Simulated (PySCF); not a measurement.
Spectrum to structure. Method used: TDDFT CAM-B3LYP/def2-SVPD, vertical, gas phase, core orbitals frozen in the response in PySCF 2.14.0, density-fitted response routines. Geometries: GFN2-xTB, one conformer each.

| state | E (eV) | λ (nm) | f |
| --- | --- | --- | --- |
| S1 | 6.50 | 190.8 | 0.0097 |
| S2 | 7.41 | 167.3 | 0.0024 |
| S3 | 7.71 | 160.9 | 0.425 |
| S4 | 8.13 | 152.6 | 0.0063 |
| S5 | 9.03 | 137.2 | 0.0031 |
| S6 | 9.10 | 136.2 | 0.0053 |
| S7 | 9.31 | 133.2 | 0.0043 |
| S8 | 9.53 | 130.0 | 0.0015 |

**Question.** Which structure fits? All have the formula C3H3F3.
A. `F/C=C/C(F)F`
B. `F/C=C(\F)CF`
C. `C=CC(F)(F)F`
D. `FCC=C(F)F`
E. `F/C=C(/F)CF`

**Answer.** B. Its S1, at 6.50 eV, is the lowest among the candidates; the nearest of the others has S1 at 7.04 eV. S1 is HOMO→LUMO (59%), HOMO→LUMO+2 (34%). Löwdin shares by element: HOMO carbon 62% or more, fluorine 26% or more; LUMO carbon 62%, fluorine 12% or more (atoms not listed hold the other 26%). At the same level the other candidates give, for their lowest levels:
- `C=CC(F)(F)F`: 7.82 eV (f 0.401); 8.19 eV (f 0.000); 8.40 eV (f 0.055); 9.15 eV (f 0.002); 9.51 eV (f 0.001); T1 4.47 eV; HOMO -10.33, LUMO 0.22 eV
- `F/C=C/C(F)F`: 7.54 eV (f 0.373); 8.00 eV (f 0.016); 8.09 eV (f 0.020); 8.46 eV (f 0.002); 8.86 eV (f 0.006); T1 4.43 eV; HOMO -9.74, LUMO 0.56 eV
- `FCC=C(F)F`: 7.28 eV (f 0.025); 7.67 eV (f 0.372); 8.26 eV (f 0.003); 8.42 eV (f 0.013); 8.94 eV (f 0.017); T1 4.61 eV; HOMO -9.43, LUMO 1.03 eV
- `F/C=C(/F)CF`: 7.04 eV (f 0.322); 7.24 eV (f 0.008); 7.67 eV (f 0.020); 8.15 eV (f 0.000); 8.44 eV (f 0.002); T1 4.11 eV; HOMO -9.34, LUMO 0.49 eV

The values belong to the conformer `[F:1]/[CH:2]=[C:3](\[F:4])[CH2:5][F:6]`: C2–C3–C5–F6 0°.
Triplets come from the Tamm–Dancoff approximation.

Cost: 5 timed runs behind this (TDDFT CAM-B3LYP/def2-SVPD; inputs of 9 atoms) took 14 to 35 s of wall time each (median 31 s), on one thread of Arm Neoverse N1 or Arm Neoverse V1 (where recorded). Some hosts were shared with other jobs.
